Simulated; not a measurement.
The input, for the program:

```yaml
crystal:
  periodic: [false, false, false]
  atoms:
    - {symbol: P, position_ang: [0.000000, 0.000000, 3.151001]}
    - {symbol: Be, position_ang: [0.000000, 0.000000, -0.409026]}
    - {symbol: H, position_ang: [0.000000, 0.000000, -2.741975]}
basis:
  gaussian: {orbitals: 6-31G}
correlation: {method: fci, electrons: outside_noble_gas}
```

```sh
$ dft run in.yaml --threads 1 --pin off --events-out ev --progress --plain --max-ram 2393MiB
```

Output:

```
484 factors; integrals over basis functions are off by at most 1.4e-7 eV
mean field evaluation 1: about -9675.8673 eV, gradient 6.4e0 eV
mean field evaluation 2: about -9675.8669 eV, gradient 6.4e0 eV
mean field evaluation 4: about -9676.6636 eV, gradient 1.2e0 eV
mean field evaluation 8: about -9676.6810 eV, gradient 1.1e-3 eV
mean field evaluation 16: about -9676.6810 eV, gradient 2.4e-4 eV
mean field evaluation 32: about -9660.8629 eV, gradient 1.5e1 eV
mean field evaluation 64: about -9671.2769 eV, gradient 1.7e1 eV
mean field -9676.68095170 eV, -355.6114658851 hartree, gradient 3.6e-6 eV, S^2 0.000000; 6 other end points of the search recorded, 0 dependent functions left out; unrestricted orbitals would lower it
determinant -9676.68095170 eV, -355.6114658851 hartree, with singles and doubles -9680.34819951 eV, -355.7462347562 hartree
determinant -9673.42471790 eV, -355.4918014999 hartree, with singles and doubles -9676.90834188 eV, -355.6198223200 hartree
unrestricted determinant -9679.69089373 eV, -355.7220792145 hartree, S^2 2.1752
6 core orbitals not correlated: weight in the atoms' cores, before any rotation towards them, 1.000 or more for the frozen orbitals, at most 0.000 for the correlated occupied ones
reference -9676.68095170 eV, -355.6114658851 hartree; 4, 4 occupied and 14, 14 virtual orbitals, 484 factors
state -9680.84219099 eV, -355.7643886084 hartree
Total energy: -9680.84219099 eV, -355.7643886084 hartree
```

Ran on 1 thread of Arm Neoverse V1, shared host: 36 s wall, 0.34 GiB peak host memory.
